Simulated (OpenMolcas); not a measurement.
**PH (SMILES [PH]), step by step**

We compute the energy (UHF/3-21G), then a single-point energy (CASSCF(2,2)/3-21G), then a single-point energy (CASPT2(2,2)/3-21G), then the energy (SC-NEVPT2(2,2)/3-21G), then a single-point energy (MRCI(2,2)/3-21G) of PH. 

The calculation is run with OpenMolcas 26.06.

## Step 1: The system as given

The species is PH (2 atoms), meant as a triplet with charge 0. As SMILES, `[PH]`. Geometry: relaxed at GFN2-xTB.

Bond lengths: P1–H2 1.399 Å.

## Step 2: The energy at UHF/3-21G (run 1)

The input, step1.input:

```
&GATEWAY
 BasLib=$CurrDir
 Coord
 2
 angstrom
 P        0.000000       0.000000       0.000000
 H        0.000000       0.000000       1.399070
 Basis=3-21G
 Group=NoSym

&SEWARD

&SCF
 UHF
 Spin=3
 Scramble=0.25
 PrOrbitals=1 1
```

The basis set 3-21G is read from a file made from the Basis Set Exchange's data (not shown).

Command:

```console
$ export MOLCAS_MEM=1860
$ pymolcas step1.input > step1.log
```

Standard output:

```text
--- Start Module: gateway ---
[...]
--- Stop Module: gateway /rc=_RC_ALL_IS_WELL_ ---
--- Start Module: seward ---
[...]
      Basis functions           15
--- Stop Module: seward /rc=_RC_ALL_IS_WELL_ ---
--- Start Module: scf ---
[...]
       Convergence after  13 Iterations
[...]
::    Total SCF energy                               -339.5522847637
[...]
      Total spin, S                                     1.0033614685
[...]
      Total electronic charge=   16.000000
      Total            charge=   -0.000000
[...]
      Dipole Moment (debye):
      Origin of the operator (angstrom)=    0.0000    0.0000    0.0441
                   X=  1.4099E-05               Y=  1.4351E-06               Z=  9.0901E-01           Total=  9.0901E-01
      Quadrupole Moment (debye*angstrom):
[...]
--- Stop Module: scf /rc=_RC_ALL_IS_WELL_ ---
[...]
```

Wall time 1.5 s (1 thread of Arm Neoverse V2, shared host); peak memory 0.37 GiB.

## Step 3: The energy at CASSCF(2,2)/3-21G (run 2)

The input, step2.input:

```
&GATEWAY
BasLib=$CurrDir
Coord
2
angstrom
P        0.000000       0.000000       0.000000
H        0.000000       0.000000       1.399070
Basis=3-21G
Group=NoSym
&SEWARD
&RASSCF
FileOrb=$CurrDir/step1.UnaOrb
Spin=3
Nactel=2 0 0
Inactive=7
Ras2=2
OrbListing=Nothing
```

The basis set 3-21G is read from a file made from the Basis Set Exchange's data (not shown).

Command:

```console
$ export MOLCAS_MEM=1860
$ pymolcas step2.input > step2.log
```

Standard output:

```text
--- Start Module: gateway ---
[...]
--- Stop Module: gateway /rc=_RC_ALL_IS_WELL_ ---
--- Start Module: seward ---
[...]
      Basis functions           15
--- Stop Module: seward /rc=_RC_ALL_IS_WELL_ ---
--- Start Module: rasscf ---
[...]
      Number of active orbitals                  2
[...]
      Spin quantum number                      1.0
[...]
      Active orbitals                            2
[...]
      Number of CSFs                             1
[...]
      Number of root(s) required                 1
[...]
      Convergence after  7 iterations
[...]
      printout of CI-coefficients larger than  0.05 for root  1
      energy=    -339.549482
      conf/sym  11     Coeff  Weight
             1  uu   1.00000 1.00000
      Natural orbitals and occupation numbers for root  1
      sym 1:   1.000000   1.000000
      ************************************************************************************************************************
      *                                                    Final results                                                     *
[...]
::    RASSCF root number  1 Total energy:   -339.54948198
[...]
      Total electronic charge=   16.000000
      Total            charge=   -0.000000
[...]
      Dipole Moment (debye):
      Origin of the operator (angstrom)=    0.0000    0.0000    0.0441
                   X=  8.3977E-06               Y=  7.8676E-07               Z=  8.6181E-01           Total=  8.6181E-01
      Quadrupole Moment (debye*angstrom):
[...]
--- Stop Module: rasscf /rc=_RC_ALL_IS_WELL_ ---
[...]
```

Run time: 1.4 s. Hardware: 1 thread of Arm Neoverse V2, shared host; peak memory 0.37 GiB.

## Step 4: The energy at CASPT2(2,2)/3-21G (run 3)

The input, step3.input:

```
* HP CASPT2
>>> EXPORT MOLCAS_PRINT=2

&GATEWAY
  BasLib
  $CurrDir
  Coord
  2
  angstrom
  P        0.000000       0.000000       0.000000
  H        0.000000       0.000000       1.399070
  Basis
  3-21G
  Group
  NoSym

&SEWARD

&RASSCF
  FileOrb
  $CurrDir/step2.RasOrb
  Spin
  3
  Nactel
  2 0 0
  Inactive
  7
  Ras2
  2
  OrbListing
  Nothing

&CASPT2
  Imaginary
  0.1
  Frozen
  5
```

The basis set 3-21G is read from a file made from the Basis Set Exchange's data (not shown).

Command:

```console
$ export MOLCAS_MEM=1860
$ pymolcas step3.input > step3.log
```

Standard output:

```text
--- Start Module: gateway ---
[...]
--- Stop Module: gateway /rc=_RC_ALL_IS_WELL_ ---
[...]
      Basis functions           15
[...]
--- Start Module: rasscf ---
[...]
      Number of active orbitals                  2
[...]
      Spin quantum number                      1.0
[...]
      Active orbitals                            2
[...]
      Number of CSFs                             1
[...]
      Number of root(s) required                 1
[...]
      Convergence after  4 iterations
[...]
      printout of CI-coefficients larger than  0.05 for root  1
      energy=    -339.549482
      conf/sym  11     Coeff  Weight
             1  uu   1.00000 1.00000
      Natural orbitals and occupation numbers for root  1
      sym 1:   1.000000   1.000000
      ************************************************************************************************************************
      *                                                    Final results                                                     *
[...]
::    RASSCF root number  1 Total energy:   -339.54948198
[...]
      Total electronic charge=   16.000000
      Total            charge=   -0.000000
[...]
      Dipole Moment (debye):
      Origin of the operator (angstrom)=    0.0000    0.0000    0.0441
                   X=  2.4529E-06               Y=  2.3028E-07               Z=  8.6181E-01           Total=  8.6181E-01
      Quadrupole Moment (debye*angstrom):
[...]
--- Stop Module: rasscf /rc=_RC_ALL_IS_WELL_ ---
--- Start Module: caspt2 ---
[...]
 ###    WARNING: User changed nr of frozen orbitals.                         ###
 ###############################################################################
[...]
      E2 (Variational):          -0.0330029126
      Total energy:            -339.5824848891
[...]
      Reference weight:           0.98385
[...]
::    CASPT2 Root  1     Total energy:   -339.58248489
[...]
--- Stop Module: caspt2 /rc=_RC_ALL_IS_WELL_ ---
[...]
```

Run time: 1.5 s. Hardware: 1 thread of Arm Neoverse V2, shared host; peak memory 0.37 GiB.

## Step 5: The energy at SC-NEVPT2(2,2)/3-21G (run 4)

The input, step4.input:

```
* HP NEVPT2
>>> EXPORT MOLCAS_PRINT=2
&gateway
baslib = $CurrDir
coord
2
angstrom
P        0.000000       0.000000       0.000000
H        0.000000       0.000000       1.399070
basis = 3-21G
group = NoSym
&seward
&rasscf
fileorb = $CurrDir/step2.RasOrb
spin = 3
nactel = 2 0 0
inactive = 7
ras2 = 2
orblisting = Nothing
&caspt2
sc-nevpt2
frozen = 5
```

The basis set 3-21G is read from a file made from the Basis Set Exchange's data (not shown).

Command:

```console
$ export MOLCAS_MEM=1860
$ pymolcas step4.input > step4.log
```

Standard output:

```text
--- Start Module: gateway ---

                                              &GATEWAY

                       available to each process: 1.9 GB of memory, 1 thread

 Basis Set     1 Label: P.3-21G
 Basis set is read from library:.
 basistype.tbl is not found

 Basis Set     2 Label: H.3-21G
 Basis set is read from library:.
 basistype.tbl is not found

++    Symmetry information:
      ---------------------

                    Character Table for C1

                             E
                    a        1  x, y, xy, Rz, z, xz, Ry, yz, Rx, I
--

++    Basis set information:
      ----------------------

      Basis set label: P.3-21G.........

      Electronic valence basis set:
      ------------------
      Associated Effective Charge  15.000000 au
      Associated Actual Charge     15.000000 au
      Nuclear Model: Point charge

      Shell  nPrim  nBasis  Cartesian Spherical Contaminant
         s       9       4        X
         p       6       3        X

      Basis set label: H.3-21G.........

[... 71 lines left out ...]
      Nuclear repulsion energy =    5.67352467
[... 76 lines left out ...]
      Convergence after  4 iterations
[... 10 lines left out ...]
      printout of CI-coefficients larger than  0.05 for root  1
[... 1 line left out ...]
      conf/sym  11     Coeff  Weight
[... 6 lines left out ...]
      *                                                    Final results                                                     *
[... 6 lines left out ...]
      RASSCF energy for state  1                   -339.54948198
[... 12 lines left out ...]
::    RASSCF root number  1 Total energy:   -339.54948198
[... 29 lines left out ...]
      Dipole Moment (debye):
[... 28 lines left out ...]
      Spin density orbitals for root   1 are written to the SPDORB.1 file
[... 56 lines left out ...]
      Imaginary shift                            0.00
[... 11 lines left out ...]
++ NEVPT2 computation for group   1

********************************************************************************
 Multi-State initialization phase begins for group   1
--------------------------------------------------------------------------------
********************************************************************************
 Compute H0 matrices for state    1
--------------------------------------------------------------------------------
--------------------------------------------------------------------------------
 H0 matrices have been computed.

********************************************************************************
  NEVPT2 EQUATION SOLUTION
--------------------------------------------------------------------------------
 ###############################################################################
 ###    Location: AixRd                                                      ###
 ###    File: LUCIEX                                                         ###
 ###    Premature abort while reading buffer from disk                       ###
 ###    End of file reached                                                  ###
 ###############################################################################

--- Stop Module: caspt2 /rc=-6 ---

.########################.
.# Non-zero return code #.
.########################.

    Timing: Wall=1.28 User=0.96 System=0.32
```

Run time: 1.5 s. Hardware: 1 thread of Arm Neoverse V2, shared host; peak memory 0.37 GiB.

The program stopped with an error.

## Step 6: A single-point energy at MRCI(2,2)/3-21G (run 5)

The input, step5.input:

```
&gateway
  baslib=$CurrDir
  coord
  2
  angstrom
  P        0.000000       0.000000       0.000000
  H        0.000000       0.000000       1.399070
  basis=3-21G
  group=NoSym

&seward

&rasscf
  fileorb=$CurrDir/step2.RasOrb
  spin=3
  nactel=2 0 0
  inactive=7
  ras2=2
  orblisting=Nothing

&motra
  lumorb
  frozen=5

&guga
  electrons=6
  spin=3
  inactive=2
  active=2
  ciall=1

&mrci
  sdci
```

The basis set 3-21G is read from a file made from the Basis Set Exchange's data (not shown).

Command:

```console
$ export MOLCAS_MEM=1860
$ pymolcas step5.input > step5.log
```

Standard output:

```text
--- Start Module: gateway ---
[...]
--- Stop Module: gateway /rc=_RC_ALL_IS_WELL_ ---
[...]
      Basis functions           15
[...]
      Number of active orbitals                  2
[...]
      Spin quantum number                      1.0
[...]
      Active orbitals                            2
[...]
      Number of CSFs                             1
[...]
      Number of root(s) required                 1
[...]
      Convergence after  4 iterations
[...]
      printout of CI-coefficients larger than  0.05 for root  1
      energy=    -339.549482
      conf/sym  11     Coeff  Weight
             1  uu   1.00000 1.00000
      Natural orbitals and occupation numbers for root  1
      sym 1:   1.000000   1.000000
      ************************************************************************************************************************
      *                                                    Final results                                                     *
[...]
::    RASSCF root number  1 Total energy:   -339.54948198
[...]
      Dipole Moment (debye):
      Origin of the operator (angstrom)=    0.0000    0.0000    0.0441
                   X=  2.4529E-06               Y=  2.3028E-07               Z=  8.6181E-01           Total=  8.6181E-01
      Quadrupole Moment (debye*angstrom):
[...]
      *** WARNING: Default frozen orbitals is overwritten by user input.
      *** Default values:   5
[...]
--- Start Module: guga ---
[...]
--- Stop Module: guga /rc=_RC_ALL_IS_WELL_ ---
--- Start Module: mrci ---
[...]
       (But an ACPF correction will be computed)
       USE THE DEFAULT ACPF G-VALUE GFAC=  0.33333333333333331
[...]
                      CI ENERGY:  -339.59355473
[...]
                ACPF CORRECTION:    -0.00093231
[...]
      Total electronic charge=   16.000000
      Total            charge=   -0.000000
[...]
     ACPF CORRECTION:     -0.00093231
[...]
  CI State   1     Total energy:   -339.59355473     QDav:     -0.00141341     QACPF:     -0.00093231
[...]
--- Stop Module: mrci /rc=_RC_ALL_IS_WELL_ ---
[...]
```

Wall time 1.5 s (1 thread of Arm Neoverse V2, shared host); peak memory 0.37 GiB.

## Step 7: Results

```
                                                quantity                value
                          run 1, UHF/3-21G: total energy        -339.55228 Eh
                         run 1, UHF/3-21G: dipole moment               0.91 D
    run 1, UHF/3-21G: HOMO energy (highest over α and β)            -10.51 eV
     run 1, UHF/3-21G: LUMO energy (lowest over α and β)              1.36 eV
                                  run 1, UHF/3-21G: ⟨S²⟩                2.010
                  run 2, CASSCF(2,2)/3-21G: total energy        -339.54948 Eh
run 2, CASSCF(2,2)/3-21G: dipole moment (CASSCF density)               0.86 D
                  run 3, CASPT2(2,2)/3-21G: total energy        -339.58248 Eh
run 3, CASPT2(2,2)/3-21G: dipole moment (CASSCF density)               0.86 D
                    run 5, MRCI(2,2)/3-21G: total energy        -339.59355 Eh
  run 5, MRCI(2,2)/3-21G: dipole moment (CASSCF density)               0.86 D
                             run 4, SC-NEVPT2(2,2)/3-21G  no result (crashed)
```

1 of the 5 runs did not end normally.
